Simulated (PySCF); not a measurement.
# singlet SiHClF+ at 3 levels

Aim: a comparison of 3 runs (BCCD(T)/STO-3G, CCSDT(Q)/STO-3G, QCISD(T)/STO-3G) of singlet SiHClF+. 

The calculation is run with PySCF 2.14.0.

4 further runs of the same task are left out: 4 set aside as unsound or not needed.

## 1. Starting point

SiHClF+ has 4 atoms, charge +1, and is taken as a singlet. SMILES of the parent species: `F[SiH]Cl`. The shape is that of a GFN2-xTB optimisation. That shape belongs to the parent species and isn't relaxed for this state.

Bond lengths: F1–Si2 1.620 Å, Si2–Cl3 2.009 Å, Si2–H4 1.445 Å. Angles: F1–Si2–Cl3 105.9°, F1–Si2–H4 102.9°, Cl3–Si2–H4 115.7°.

## 2. The energy at BCCD(T)/STO-3G (run 1)

File job.py:

```python
from pyscf import gto, scf, cc
from pyscf.cc.bccd import bccd_kernel_

mol = gto.Mole()
mol.atom = '''
F     -1.876404    -0.646872     2.007834
Si    -0.387186    -0.421806    -0.656566
Cl     3.274196    -1.033000     0.142618
H     -1.010607     2.101678    -1.493885
'''
mol.max_memory = 1860
mol.charge = 1
mol.basis = 'sto-3g'
mol.unit = 'bohr'
mol.verbose = 4
mol.build()

myscf = scf.RHF(mol)
myscf.conv_tol = 1e-10
myscf.kernel()
if not myscf.converged:
    myscf = myscf.newton().run(myscf.mo_coeff, myscf.mo_occ)

mycc = cc.CCSD(myscf, frozen=11).run()
mycc = bccd_kernel_(mycc, diis=True)
e_t = mycc.ccsd_t()
etot = mycc.e_tot + e_t
print('E(%s) = %.9f' % ('BCCD(T)', etot))
```

On the command line:

```console
$ OMP_NUM_THREADS=1 python job.py
```

The program printed:

```text
PySCF version 2.14.0

[... 60 lines left out ...]
converged SCF energy = -838.563093403686
[... 12 lines left out ...]
Init t2, MP2 energy = -838.643887662317  E_corr(MP2) -0.0807942586308424
[... 15 lines left out ...]
CCSD converged
[... 29 lines left out ...]
CCSD converged
[... 28 lines left out ...]
CCSD converged
[... 24 lines left out ...]
CCSD converged
[... 22 lines left out ...]
CCSD converged
[... 3 lines left out ...]
******** <class 'pyscf.cc.ccsd.CCSD'> ********
CC2 = 0
CCSD nocc = 9, nmo = 13
frozen orbitals 11
max_cycle = 50
direct = 0
conv_tol = 1e-07
conv_tol_normt = 1e-05
diis_space = 6
diis_start_cycle = 0
diis_start_energy_diff = 1e+09
Init E_corr(CCSD) = -0.109737241246152
cycle = 1  E_corr(CCSD) = -0.10973892908467  dE = -1.68783852e-06  norm(t1,t2) = 3.65038e-05
cycle = 2  E_corr(CCSD) = -0.109737131855683  dE = 1.79722899e-06  norm(t1,t2) = 1.19302e-05
cycle = 3  E_corr(CCSD) = -0.10973798046209  dE = -8.48606407e-07  norm(t1,t2) = 9.05483e-06
cycle = 4  E_corr(CCSD) = -0.109737915569348  dE = 6.48927417e-08  norm(t1,t2) = 3.0524e-06
CCSD converged
E(CCSD) = -838.6608335858315  E_corr = -0.1097379155693484
BCC iter:    4  E:    -838.660833585831  dE:    1.527e-07  |t1|:    4.181e-06
CCSD(T) correction = -0.0117899446778398
E(BCCD(T)) = -838.672623531
```

Run time: 0.94 s. Hardware: 1 thread of Intel Xeon Platinum 8488C (Sapphire Rapids), shared host; peak memory 0.1 GiB.

## 3. The energy at CCSDT(Q)/STO-3G (run 2)

File mol.xyz:

```xyz
4
ClFHSi
F     -0.992950    -0.342310     1.062500
Si    -0.204890    -0.223210    -0.347440
Cl     1.732630    -0.546640     0.075470
H     -0.534790     1.112160    -0.790530
```

File input.py:

```python
from pyscf import gto, scf, cc

molecule = gto.M(
    atom='mol.xyz',
    basis='sto-3g',
    max_memory=1860,
    charge=1,
    spin=0,
    verbose=4,
)

mf = scf.RHF(molecule)
mf.conv_tol = 1e-10
mf.kernel()
if not mf.converged:
    mf = mf.newton().run(mf.mo_coeff, mf.mo_occ)

mycc = cc.CCSDT(mf, frozen=11)
mycc.kernel()
e_bracket, e_q = mycc.ccsdt_q()
etot = mycc.e_tot + e_q
print('Final energy', etot)
```

On the command line:

```console
$ OMP_NUM_THREADS=1 python input.py
```

The program printed:

```text
PySCF version 2.14.0

[... 60 lines left out ...]
converged SCF energy = -838.563093394444
[... 16 lines left out ...]
WARN: A large `blksize` is being used, which may cause large memory consumption
[... 12 lines left out ...]
Init t2, MP2 energy = -838.643887653053  E_corr(MP2) -0.080794258609
[... 24 lines left out ...]
RCCSDT converged
[... 5 lines left out ...]
Final energy -838.6751168438096
```

Run time: 2.8 s. Hardware: 1 thread of Intel Xeon Platinum 8488C (Sapphire Rapids), shared host; peak memory 0.11 GiB.

## 4. A single-point energy at QCISD(T)/STO-3G (run 3)

File run.py:

```python
from pyscf import gto, scf, cc

mol = gto.M(
    atom=[
    ('F', (-0.992950, -0.342310, 1.062500)),
    ('Si', (-0.204890, -0.223210, -0.347440)),
    ('Cl', (1.732630, -0.546640, 0.075470)),
    ('H', (-0.534790, 1.112160, -0.790530)),
],
    charge=1,
    verbose=3,
    basis='sto-3g',
    max_memory=1860,
)

hf = scf.RHF(mol)
hf.conv_tol = 1e-10
hf.kernel()
if not hf.converged:
    hf = hf.newton().run(hf.mo_coeff, hf.mo_occ)

mycc = cc.QCISD(hf, frozen=11)
mycc.kernel()
e_t = mycc.qcisd_t()
e_tot = mycc.e_tot + e_t
print('Final energy', e_tot)
```

On the command line:

```console
$ OMP_NUM_THREADS=1 python run.py
```

The program printed:

```text
converged SCF energy = -838.563093394444
E(QCISD) = -838.6689360770638  E_corr = -0.1058426826193842
QCISD(T) correction = -0.00674108450841152
Final energy -838.6756771615723
```

It took 0.64 s on 1 thread of Intel Xeon Platinum 8488C (Sapphire Rapids), shared host; peak memory 0.1 GiB.

## 5. The series

| run | level | energy (Eh) | correlation energy (mEh) | (T) correction (mEh) | wall time |
| --- | --- | --- | --- | --- | --- |
| 1 | BCCD(T)/STO-3G | -838.672624 | -109.5 | -11.79 | 0.94 s |
| 2 | CCSDT(Q)/STO-3G | -838.675117 | -112.0 | – | 2.8 s |
| 3 | QCISD(T)/STO-3G | -838.675677 | -112.6 | -6.74 | 0.64 s |

## 6. Outcome

| quantity | value |
| --- | --- |
| run 3: total energy | -838.67568 Eh |
| run 3: HOMO energy (Hartree–Fock orbitals) | -18.20 eV |
| run 3: LUMO energy (Hartree–Fock orbitals) | -6.42 eV |
| run 3: HOMO–LUMO gap (Hartree–Fock orbitals) | 11.78 eV |
| run 3: correlation energy (11 core orbitals frozen) | -112.6 mEh |
| run 3: (T) correction | -6.74 mEh |
| run 3: T1 diagnostic | 0.036 |

What this shows: In run 3 the T1 diagnostic is large, so a single reference may not serve. In runs 1, 2, 3 the basis is minimal, so the values are rough. All runs together took 4.4 s, the longest 2.8 s.
